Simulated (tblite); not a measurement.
C₄H₆N (doublet state).
Atom-mapped SMILES: `[CH:1]#[C:2][C@H:3]([CH3:4])[NH:5]` (hydrogens: H6 on C1; H7 on C3; H8, H9, H10 on C4; H11 on N5)

Computed geometry: GFN2-xTB, gas phase. This method treats the open shell by occupation alone, without spin polarisation.

Problem. What internal coordinates does the optimisation give?

Solution. 
```
                bond  length (Å)
               C1≡C2       1.199
               C2–C3       1.457
               C3–C4       1.545
               C3–N5       1.398
               C1–H6       1.050
               C3–H7       1.113
C4–H8, C4–H9, C4–H10       1.087
              N5–H11       1.017
```

Bonds in one row agree within 0.01 Å and their mean is given. A selection of angles:
```
    angle  degrees
 C2–C1–H6    177.8
 C1–C2–C3    174.7
 C2–C3–C4    111.6
 C2–C3–N5    116.3
 C2–C3–H7    106.9
 C4–C3–N5    110.4
 C4–C3–H7    105.3
 N5–C3–H7    105.5
 C3–C4–H8    110.4
 H8–C4–H9    109.3
C3–N5–H11    112.5
```

Torsions: H11–N5–C3–C2 -12° (synperiplanar).

N5 (nitrogen bonded to C and H) is bent (angle 112.5°). The C–C distances run from 1.199 Å (C1≡C2, drawn triple) to 1.545 Å (C3–C4, drawn single), a spread of 0.346 Å.

Point group: C1 (no symmetry element, even within 0.4 Å). Its GFN2-xTB frequencies are all real (lowest 157 cm⁻¹). Torsions: C2–C3–N5–H -12°.

On an Arm Neoverse V1 with one thread, no GPU, on a shared host, this took 0.25 s wall. That covers the optimisation of the geometry.

One conformer stands for the species.
